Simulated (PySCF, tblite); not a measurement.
Isomers of C5H7N. Computed values, GFN2-xTB/tblite, gas phase, harmonic and unscaled. Against measured fundamentals such values can be off by several per cent, at times by over 20. One conformer each.

Electronic energies: PBE0/pcSseg-1 single points on the GFN2-xTB geometries (PySCF, gas phase).

```tsv
SMILES	electronic energy, lowest = 0 (kcal/mol)
C=NC1=CCC1	42.7
C#CC/C=N\C	59.4
[H]/N=C/CC#CC	46.7
Cn1cccc1	0.0
```

Question: How do GFN2-xTB zero-point energies change the relative energies?

Answer: 
```
       SMILES  ZPE (kcal/mol)  of it from modes above 1550 cm⁻¹  electronic (kcal/mol)  with ZPE, lowest = 0 (kcal/mol)  lowest mode (cm⁻¹)  rings
     Cn1cccc1            67.6                              33.1                    0.0                              0.0                  32      1
   C=NC1=CCC1            65.9                              34.9                   42.7                             41.1                  84      1
[H]/N=C/CC#CC            65.0                              36.1                   46.7                             44.2                   8      0
   C#CC/C=N\C            64.5                              36.0                   59.4                             56.3                  20      0
```

The zero-point energies span 3.1 kcal/mol, from `C#CC/C=N\C` to `Cn1cccc1`. The order is unchanged.

Question: And how do the electronic energies of GFN2-xTB itself compare?

Answer: `Cn1cccc1` 0.0; `C=NC1=CCC1` 46.9; `[H]/N=C/CC#CC` 58.2; `C#CC/C=N\C` 60.3 kcal/mol, lowest = 0. Against the energies above, taken from the same isomer `Cn1cccc1`, the largest difference is 11.5 kcal/mol.

Wall-clock times with 13 atoms in the input, where recorded: PBE0/pcSseg-1 NMR shielding in PySCF (4 runs), 11 to 19 s each. They ran on one thread of Arm Neoverse V1 or Intel Xeon Platinum 8488C (where recorded). Some hosts were shared with other jobs.
